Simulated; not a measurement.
# BNH6 (SMILES [BH3-][NH3+]) at CAM-B3LYP/def2-TZVP

What is the energy change on altering one bond length of BNH6 at CAM-B3LYP/def2-TZVP? 

Program for the calculation: unnamed code.

51 further runs of the same task are left out: 51 set aside as unsound or not needed.

## (1) The structure to begin with

BNH6 has 8 atoms, charge 0, and is taken as a singlet. As SMILES, `[BH3-][NH3+]`. The shape is that of a PBE0-D4/def2-TZVP optimisation.

Bond lengths: B1–N2 1.639 Å, B1–H3 1.212 Å, B1–H4 1.212 Å, B1–H5 1.212 Å, N2–H6 1.015 Å, N2–H7 1.015 Å, N2–H8 1.015 Å. Some angles: B1–N2–H6 110.9°, B1–N2–H7 110.9°, B1–N2–H8 110.9°, N2–B1–H3 105.3°, N2–B1–H4 105.3°, N2–B1–H5 105.3°, H6–N2–H7 108.0°, H6–N2–H8 108.0°, H7–N2–H8 108.0°, H3–B1–H4 113.3°.

## (2) The energy at CAM-B3LYP/def2-TZVP

Contents of in.yaml:

```yaml
crystal:
  periodic: [false, false, false]
  atoms:
    - {symbol: B, position_ang: [-0.191300, 0.250800, -0.775400]}
    - {symbol: N, position_ang: [0.206500, -0.255100, 0.731700]}
    - {symbol: H, position_ang: [-0.078200, -0.728400, -1.481000]}
    - {symbol: H, position_ang: [-1.332600, 0.649700, -0.687200]}
    - {symbol: H, position_ang: [0.604400, 1.126600, -1.038400]}
    - {symbol: H, position_ang: [0.140800, 0.507000, 1.398700]}
    - {symbol: H, position_ang: [1.156600, -0.611300, 0.755300]}
    - {symbol: H, position_ang: [-0.414000, -0.996500, 1.040500]}
basis:
  gaussian:
    orbitals: def2-TZVP
hamiltonian:
  xc: {name: CAM-B3LYP}
accuracy: high
output: {orbitals: {seedname: orbitals}}
```

The run is started by

```console
$ dft run in.yaml --threads 1 --pin off --max-ram 3480MiB --events-out events.jsonl --progress --plain --runs-dir runs
```

The log of the run:

```text
Warning: RAYON_NUM_THREADS=1 ignored (pool sized by the plan → 1); use --threads N
Functional definition: CAM-B3LYP
  name "CAM-B3LYP"
  parameter alpha = 0.19
  parameter beta = 0.46
  parameter omega = 0.33/bohr
  parameter ac = 0.81
  exchange = (1 - alpha - beta)*b88_x + beta*b88_x_sr(omega) + alpha*exact_x + beta*exact_x_lr(omega)
  correlation = (1 - ac)*vwn5_c + ac*lyp_c
1878 factors; integrals over basis functions are off by at most 3.7e-9 eV
349 factors; integrals over basis functions are off by at most 2.3e-9 eV
mean field evaluation 1: about -2259.6811 eV, gradient 4.5e1 eV
mean field evaluation 2: about -2260.2630 eV, gradient 4.3e1 eV
mean field evaluation 4: about -2263.9190 eV, gradient 1.1e0 eV
mean field evaluation 8: about -2263.9198 eV, gradient 2.6e-3 eV
mean field evaluation 16: about -2263.9198 eV, gradient 6.1e-8 eV
mean field -2263.91975643 eV, -83.1975165088 hartree, gradient 6.1e-8 eV, S^2 0.000000; 0 other end points of the search recorded, 0 dependent functions left out
reference -2263.91977486 eV, -83.1975171863 hartree; 9, 9 occupied and 89, 89 virtual orbitals, 1878 factors
Total energy: -2263.91977486 eV, -83.1975171863 hartree
```

Run time: 4.5 s. Hardware: 1 thread of Arm Neoverse V2, shared host; peak memory 0.27 GiB.

## (3) The distorted shape at the same level

Contents of molecule.yaml:

```yaml
crystal:
  periodic: [false, false, false]
  atoms:
    - symbol: B
      position_ang: [-0.247846, 0.740367, -0.422624]
    - symbol: "N"
      position_ang: [0.149954, 0.234467, 1.084476]
    - symbol: H
      position_ang: [-0.078200, -0.728400, -1.481000]
    - symbol: H
      position_ang: [-1.389146, 1.139267, -0.334424]
    - symbol: H
      position_ang: [0.547854, 1.616167, -0.685624]
    - symbol: H
      position_ang: [0.084254, 0.996567, 1.751476]
    - symbol: H
      position_ang: [1.100054, -0.121733, 1.108076]
    - symbol: H
      position_ang: [-0.470546, -0.506933, 1.393276]
basis:
  gaussian:
    orbitals: def2-TZVP
output:
  orbitals: {seedname: orbitals}
hamiltonian:
  xc: {name: CAM-B3LYP}
accuracy: high
total_charge: 0
```

The run is started by

```console
$ dft run molecule.yaml --threads 1 --pin off --max-ram 3480MiB --events-out events.jsonl --progress --plain --runs-dir runs
```

The log of the run:

```text
Warning: RAYON_NUM_THREADS=1 ignored (pool sized by the plan → 1); use --threads N
Functional definition: CAM-B3LYP
  name "CAM-B3LYP"
  parameter alpha = 0.19
  parameter beta = 0.46
  parameter omega = 0.33/bohr
  parameter ac = 0.81
  exchange = (1 - alpha - beta)*b88_x + beta*b88_x_sr(omega) + alpha*exact_x + beta*exact_x_lr(omega)
  correlation = (1 - ac)*vwn5_c + ac*lyp_c
1881 factors; integrals over basis functions are off by at most 3.8e-9 eV
359 factors; integrals over basis functions are off by at most 2.5e-9 eV
mean field evaluation 1: about -2258.5449 eV, gradient 4.3e1 eV
mean field evaluation 2: about -2258.7153 eV, gradient 4.2e1 eV
mean field evaluation 4: about -2262.2523 eV, gradient 1.1e0 eV
mean field evaluation 8: about -2262.2529 eV, gradient 3.3e-3 eV
mean field evaluation 16: about -2262.2529 eV, gradient 1.6e-7 eV
mean field -2262.25286690 eV, -83.1362594483 hartree, gradient 4.8e-8 eV, S^2 0.000000; 0 other end points of the search recorded, 0 dependent functions left out
reference -2262.25288576 eV, -83.1362601415 hartree; 9, 9 occupied and 89, 89 virtual orbitals, 1881 factors
Total energy: -2262.25288576 eV, -83.1362601415 hartree
```

Wall time 4.8 s (1 thread of Arm Neoverse V2, shared host); peak memory 0.27 GiB.

## (4) What came out

At CAM-B3LYP/def2-TZVP:

| quantity | value |
| --- | --- |
| first shape: total energy | -83.19752 Eh |
| first shape: HOMO energy | -9.28 eV |
| first shape: LUMO energy | 0.72 eV |
| first shape: HOMO–LUMO gap | 9.99 eV |
| distorted shape: total energy | -83.13626 Eh |
| distorted shape: HOMO energy | -7.89 eV |
| distorted shape: LUMO energy | 0.54 eV |
| distorted shape: HOMO–LUMO gap | 8.44 eV |
| energy change with the B1–H3 bond stretched from 1.212 to 1.818 Å | 1.667 eV |

What this shows: With the B1–H3 bond stretched from 1.212 to 1.818 Å the energy rises by 1.67 eV (161 kJ/mol). The first shape isn't relaxed at this level, so the change isn't measured from a minimum.
